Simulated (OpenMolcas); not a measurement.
# OH− (hydroxide), step by step

We compute the energy (UHF/6-31G), then the energy (CASSCF(2,2)/6-31G), then a single-point energy (CASPT2(2,2)/6-31G), then a single-point energy (SC-NEVPT2(2,2)/6-31G), then the energy (MRCI(2,2)/6-31G) of OH− (hydroxide). 

The results are computed with OpenMolcas 26.06.

### Step 1. Starting point

OH− has 2 atoms, charge -1, and is taken as a singlet. SMILES: `[OH-]`. The O1–H2 distance was set to 1.927 Å, away from the relaxed value.

### Step 2. A single-point energy at UHF/6-31G (run 1)

File step1.inp:

```
* HO Hartree-Fock

&GATEWAY
 BasLib
 $CurrDir
 BasisSet
 O.6-31G....
 O1 1.235401 -0.395400 0.637501 angstrom
 End of Basis
 BasisSet
 H.6-31G....
 H2 -0.411800 0.131800 -0.212500 angstrom
 End of Basis

&SEWARD

&SCF
 UHF
 Charge
 -1
 Scramble
 0.25
 PrOrbitals
 1 1
```

The basis set 6-31G is read from a file made from the Basis Set Exchange's data (not shown).

Run with:

```bash
$ export MOLCAS_MEM=1860
$ pymolcas step1.inp > step1.log
```

What it wrote:

```text
--- Start Module: gateway ---
[...]
--- Stop Module: gateway /rc=_RC_ALL_IS_WELL_ ---
--- Start Module: seward ---
[...]
      Basis functions           11
--- Stop Module: seward /rc=_RC_ALL_IS_WELL_ ---
--- Start Module: scf ---
[...]
       Convergence after  25 Iterations
[...]
::    Total SCF energy                                -75.2275897980
[...]
      Total spin, S                                     0.5307898071
[...]
      Total electronic charge=   10.000000
      Total            charge=   -1.000000
[...]
      Dipole Moment (debye):
      Origin of the operator (angstrom)=    1.1378   -0.3642    0.5871
                   X=  2.2963E-01               Y= -7.3494E-02               Z=  1.1849E-01           Total=  2.6865E-01
      Center of Charge (angstrom)
[...]
--- Stop Module: scf /rc=_RC_ALL_IS_WELL_ ---
[...]
```

Wall time 1.6 s (1 thread of Arm Neoverse V2, shared host); peak memory 0.37 GiB.

### Step 3. A single-point energy at CASSCF(2,2)/6-31G (run 2)

File step2.inp:

```
&GATEWAY
  BasLib=$CurrDir
  BasisSet
  O.6-31G....
  O1 1.235401 -0.395400 0.637501 angstrom
  End of Basis
  BasisSet
  H.6-31G....
  H2 -0.411800 0.131800 -0.212500 angstrom
  End of Basis

&SEWARD

&RASSCF
  FileOrb=$CurrDir/step1.UnaOrb
  Spin=1
  Nactel=2 0 0
  Inactive=4
  Ras2=2
  OrbListing=Nothing
```

The basis set 6-31G is read from a file made from the Basis Set Exchange's data (not shown).

Run with:

```bash
$ export MOLCAS_MEM=1860
$ pymolcas step2.inp > step2.log
```

What it wrote:

```text
--- Start Module: gateway ---
[...]
--- Stop Module: gateway /rc=_RC_ALL_IS_WELL_ ---
--- Start Module: seward ---
[...]
      Basis functions           11
--- Stop Module: seward /rc=_RC_ALL_IS_WELL_ ---
--- Start Module: rasscf ---
[...]
      Number of active orbitals                  2
[...]
      Spin quantum number                      0.0
[...]
      Active orbitals                            2
[...]
      Number of CSFs                             3
[...]
      Number of root(s) required                 1
[...]
      Convergence after 16 iterations
[...]
      printout of CI-coefficients larger than  0.05 for root  1
      energy=     -75.250793
      conf/sym  11     Coeff  Weight
             1  20  -0.91978 0.84600
             3  02   0.39243 0.15400
      Natural orbitals and occupation numbers for root  1
      sym 1:   1.692001   0.307999
      ************************************************************************************************************************
      *                                                    Final results                                                     *
[...]
::    RASSCF root number  1 Total energy:    -75.25079319
[...]
      Total electronic charge=   10.000000
      Total            charge=   -1.000000
[...]
      Dipole Moment (debye):
      Origin of the operator (angstrom)=    1.1378   -0.3642    0.5871
                   X=  5.6937E-01               Y= -1.8223E-01               Z=  2.9381E-01           Total=  6.6612E-01
      Center of Charge (angstrom)
[...]
--- Stop Module: rasscf /rc=_RC_ALL_IS_WELL_ ---
[...]
```

Wall time 1.4 s (1 thread of Arm Neoverse V2, shared host); peak memory 0.37 GiB.

### Step 4. The energy at CASPT2(2,2)/6-31G (run 3)

File step3.input:

```
* HO CASPT2

&gateway
 baslib=$CurrDir
 basisset
 O.6-31G....
 O1 1.235401 -0.395400 0.637501 angstrom
 End of Basis
 basisset
 H.6-31G....
 H2 -0.411800 0.131800 -0.212500 angstrom
 End of Basis

&seward

&rasscf
 fileorb=$CurrDir/step2.RasOrb
 spin=1
 nactel=2 0 0
 inactive=4
 ras2=2
 orblisting=Nothing

&caspt2
 imaginary=0.1
 frozen=1
```

The basis set 6-31G is read from a file made from the Basis Set Exchange's data (not shown).

Run with:

```bash
$ export MOLCAS_MEM=1860
$ pymolcas step3.input > step3.log
```

What it wrote:

```text
--- Start Module: gateway ---
[...]
--- Stop Module: gateway /rc=_RC_ALL_IS_WELL_ ---
[...]
      Basis functions           11
[...]
--- Start Module: rasscf ---
[...]
      Number of active orbitals                  2
[...]
      Spin quantum number                      0.0
[...]
      Active orbitals                            2
[...]
      Number of CSFs                             3
[...]
      Number of root(s) required                 1
[...]
      Convergence after  4 iterations
[...]
      printout of CI-coefficients larger than  0.05 for root  1
      energy=     -75.250793
      conf/sym  11     Coeff  Weight
             1  20  -0.91978 0.84600
             3  02   0.39243 0.15400
      Natural orbitals and occupation numbers for root  1
      sym 1:   1.691999   0.308001
      ************************************************************************************************************************
      *                                                    Final results                                                     *
[...]
::    RASSCF root number  1 Total energy:    -75.25079319
[...]
      Total electronic charge=   10.000000
      Total            charge=   -1.000000
[...]
      Dipole Moment (debye):
      Origin of the operator (angstrom)=    1.1378   -0.3642    0.5871
                   X=  5.6935E-01               Y= -1.8222E-01               Z=  2.9380E-01           Total=  6.6610E-01
      Center of Charge (angstrom)
[...]
--- Stop Module: rasscf /rc=_RC_ALL_IS_WELL_ ---
--- Start Module: caspt2 ---
[...]
 ###    WARNING: User changed nr of frozen orbitals.                         ###
 ###############################################################################
[...]
      E2 (Variational):          -0.0930520048
      Total energy:             -75.3438451995
[...]
      Reference weight:           0.97149
[...]
::    CASPT2 Root  1     Total energy:    -75.34384520
[...]
--- Stop Module: caspt2 /rc=_RC_ALL_IS_WELL_ ---
[...]
```

Wall time 1.3 s (1 thread of Arm Neoverse V2, shared host); peak memory 0.37 GiB.

### Step 5. The energy at SC-NEVPT2(2,2)/6-31G (run 4)

File step4.inp:

```
>>> EXPORT MOLCAS_PRINT=2

&GATEWAY
 BASLIB=$CurrDir
 BASISSET
 O.6-31G....
 O1 1.235401 -0.395400 0.637501 angstrom
 End of Basis
 BASISSET
 H.6-31G....
 H2 -0.411800 0.131800 -0.212500 angstrom
 End of Basis

&SEWARD

&RASSCF
 FILEORB=$CurrDir/step2.RasOrb
 SPIN=1
 NACTEL=2 0 0
 INACTIVE=4
 RAS2=2
 ORBLISTING=Nothing

&CASPT2
 SC-NEVPT2
 FROZEN=1
```

The basis set 6-31G is read from a file made from the Basis Set Exchange's data (not shown).

Run with:

```bash
$ export MOLCAS_MEM=1860
$ pymolcas step4.inp > step4.log
```

What it wrote:

```text
--- Start Module: gateway ---
[...]
--- Stop Module: gateway /rc=_RC_ALL_IS_WELL_ ---
[...]
      Basis functions           11
[...]
--- Start Module: rasscf ---
[...]
      Number of active orbitals                  2
[...]
      Spin quantum number                      0.0
[...]
      Active orbitals                            2
[...]
      Number of CSFs                             3
[...]
      Number of root(s) required                 1
[...]
      Convergence after  4 iterations
[...]
      printout of CI-coefficients larger than  0.05 for root  1
      energy=     -75.250793
      conf/sym  11     Coeff  Weight
             1  20  -0.91978 0.84600
             3  02   0.39243 0.15400
      Natural orbitals and occupation numbers for root  1
      sym 1:   1.691999   0.308001
      ************************************************************************************************************************
      *                                                    Final results                                                     *
[...]
::    RASSCF root number  1 Total energy:    -75.25079319
[...]
      Total electronic charge=   10.000000
      Total            charge=   -1.000000
[...]
      Dipole Moment (debye):
      Origin of the operator (angstrom)=    1.1378   -0.3642    0.5871
                   X=  5.6935E-01               Y= -1.8222E-01               Z=  2.9380E-01           Total=  6.6610E-01
      Center of Charge (angstrom)
[...]
--- Stop Module: rasscf /rc=_RC_ALL_IS_WELL_ ---
--- Start Module: caspt2 ---
[...]
 ###    WARNING: User changed nr of frozen orbitals.                         ###
 ###############################################################################
[...]
      E2 (Variational):          -0.0918021206
[...]
      E2 (Variational):          -0.0917814485
      Total energy:             -75.3425746432
[...]
      Reference weight:           0.97265
[...]
::    SC-NEVPT2 Root  1     Total energy:    -75.34257464
[...]
--- Stop Module: caspt2 /rc=_RC_ALL_IS_WELL_ ---
[...]
```

Wall time 1.3 s (1 thread of Arm Neoverse V2, shared host); peak memory 0.37 GiB.

### Step 6. The energy at MRCI(2,2)/6-31G (run 5)

File step5.inp:

```
>>> EXPORT MOLCAS_PRINT=2
&gateway
baslib=$CurrDir
basisset
O.6-31G....
O1 1.235401 -0.395400 0.637501 angstrom
End of Basis
basisset
H.6-31G....
H2 -0.411800 0.131800 -0.212500 angstrom
End of Basis
&seward
&rasscf
fileorb=$CurrDir/step2.RasOrb
spin=1
nactel=2 0 0
inactive=4
ras2=2
orblisting=Nothing
&motra
lumorb
frozen=1
&guga
electrons=8
spin=1
inactive=3
active=2
ciall=1
&mrci
sdci
```

The basis set 6-31G is read from a file made from the Basis Set Exchange's data (not shown).

Run with:

```bash
$ export MOLCAS_MEM=1860
$ pymolcas step5.inp > step5.log
```

What it wrote:

```text
--- Start Module: gateway ---
[...]
--- Stop Module: gateway /rc=_RC_ALL_IS_WELL_ ---
[...]
      Basis functions           11
[...]
      Number of active orbitals                  2
[...]
      Spin quantum number                      0.0
[...]
      Active orbitals                            2
[...]
      Number of CSFs                             3
[...]
      Number of root(s) required                 1
[...]
      Convergence after  4 iterations
[...]
      printout of CI-coefficients larger than  0.05 for root  1
      energy=     -75.250793
      conf/sym  11     Coeff  Weight
             1  20  -0.91978 0.84600
             3  02   0.39243 0.15400
      Natural orbitals and occupation numbers for root  1
      sym 1:   1.691999   0.308001
      ************************************************************************************************************************
      *                                                    Final results                                                     *
[...]
::    RASSCF root number  1 Total energy:    -75.25079319
[...]
      Dipole Moment (debye):
      Origin of the operator (angstrom)=    1.1378   -0.3642    0.5871
                   X=  5.6935E-01               Y= -1.8222E-01               Z=  2.9380E-01           Total=  6.6610E-01
      Center of Charge (angstrom)
[...]
      *** WARNING: Default frozen orbitals is overwritten by user input.
      *** Default values:   1
[...]
--- Start Module: guga ---
[...]
--- Stop Module: guga /rc=_RC_ALL_IS_WELL_ ---
--- Start Module: mrci ---
[...]
       (But an ACPF correction will be computed)
       USE THE DEFAULT ACPF G-VALUE GFAC=  0.25000000000000000
[...]
                      CI ENERGY:   -75.34670945
[...]
                ACPF CORRECTION:    -0.00236247
[...]
      Total electronic charge=   10.000000
      Total            charge=   -1.000000
[...]
     ACPF CORRECTION:     -0.00236247
[...]
  CI State   1     Total energy:    -75.34670945     QDav:     -0.00317603     QACPF:     -0.00236247
[...]
--- Stop Module: mrci /rc=_RC_ALL_IS_WELL_ ---
[...]
```

It took 1.4 s on 1 thread of Arm Neoverse V2, shared host; peak memory 0.37 GiB.

### Step 7. Outcome

```
                                                               quantity         value
                                         run 1, UHF/6-31G: total energy  -75.22759 Eh
                                          run 1, UHF/6-31G: HOMO energy      -1.15 eV
                                          run 1, UHF/6-31G: LUMO energy      10.06 eV
run 1, UHF/6-31G: HOMO–LUMO gap (to an unbound level, set by the basis)      11.21 eV
                                                 run 1, UHF/6-31G: ⟨S²⟩         0.813
                                 run 2, CASSCF(2,2)/6-31G: total energy  -75.25079 Eh
                                 run 3, CASPT2(2,2)/6-31G: total energy  -75.34385 Eh
                              run 4, SC-NEVPT2(2,2)/6-31G: total energy  -75.34257 Eh
                                   run 5, MRCI(2,2)/6-31G: total energy  -75.34671 Eh
```

⟨S²⟩ (run 1, UHF/6-31G) is 0.81 where a pure singlet has 0.00: the reference is spin-contaminated.
